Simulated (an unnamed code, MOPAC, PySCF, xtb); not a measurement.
Pair of molecules: HCl (SMILES Cl) (first 2 atoms) with HCl (SMILES Cl); geometry from B3LYP-D3(BJ)/def2-TZVP.
(charge 0, multiplicity 1):
```tsv
atom	x (Å)	y (Å)	z (Å)
Cl	0.1615	0.4701	0.0703
H	-0.6097	-0.4458	-0.3928
Cl	-0.6920	-0.9848	3.4172
H	-0.2724	-0.3394	2.3842
```

```
level                                          interaction energy (meV)  minus CCSD(T)/CBS(aug-cc-pV(T+d)Z, aug-cc-pV(Q+d)Z)    cost
---------------------------------------------  ------------------------  ---------------------------------------------------  ------
GFN-FF                                                           -141.3                                                -54.1       -
PM6                                                               -39.6                                                 47.6       -
GFN2-xTB                                                          -98.1                                                -10.9       -
HF/6-31G*                                                          -6.2                                                 81.0       -
HF/aug-cc-pV(D+d)Z                                                 -5.7                                                 81.4       -
HF/aug-cc-pV(T+d)Z                                                 -5.5                                                 81.7       -
BLYP-D3(BJ)/def2-TZVPPD                                           -97.2                                                -10.0    ×0.9
PBE0/def2-TZVPPD                                                  -75.3                                                 11.9      ×1
M06-2X/6-31G* (no counterpoise)                                   -90.5                                                 -3.3       -
B2PLYP-D3(BJ)/def2-TZVPPD                                         -85.6                                                  1.5      ×2
MP2/aug-cc-pV(Q+d)Z                                               -95.3                                                 -8.1       -
MP2/CBS(aug-cc-pV(T+d)Z, aug-cc-pV(Q+d)Z)                         -99.4                                                -12.2       -
CCSD/aug-cc-pV(D+d)Z                                              -48.0                                                 39.2       -
CCSD(T)/CBS(aug-cc-pV(T+d)Z, aug-cc-pV(Q+d)Z)                     -87.2                                                  0.0  ×1000*
```

 The comparison column counts from a level with limits of its own.

The rows run from -141.3 (GFN-FF) to -5.5 meV (HF/aug-cc-pV(T+d)Z).

Counterpoise-corrected where a basis set is named; no monomer relaxation. Rows marked so take none.

Cores are frozen in the correlated methods. CBS(a, b) extrapolates the correlation energy as X⁻³ and adds the Hartree–Fock energy of set b. Rows in 6-31G* carry no dispersion term and start afresh at each structure (6-31G* with six Cartesian d functions). The state reached by PM6 isn't checked.

The values were computed with the unnamed code (Gaussian orbitals); MOPAC for PM6 (differences of heats of formation); PySCF for 6-31G* rows, the dispersion terms; xtb for the GFN methods. Each number belongs to the level named beside it.

Costs are rough ratios of core time to PBE/def2-TZVPPD (about 2.0 s over the structures, on one shared machine); a dash marks a level with no comparable run of its own. A star marks coupled-cluster runs past 200 virtual orbitals, where the program's memory plan changes under this machine's limit, so their costs aren't comparable with smaller runs.

The unnamed code is an electronic-structure program.
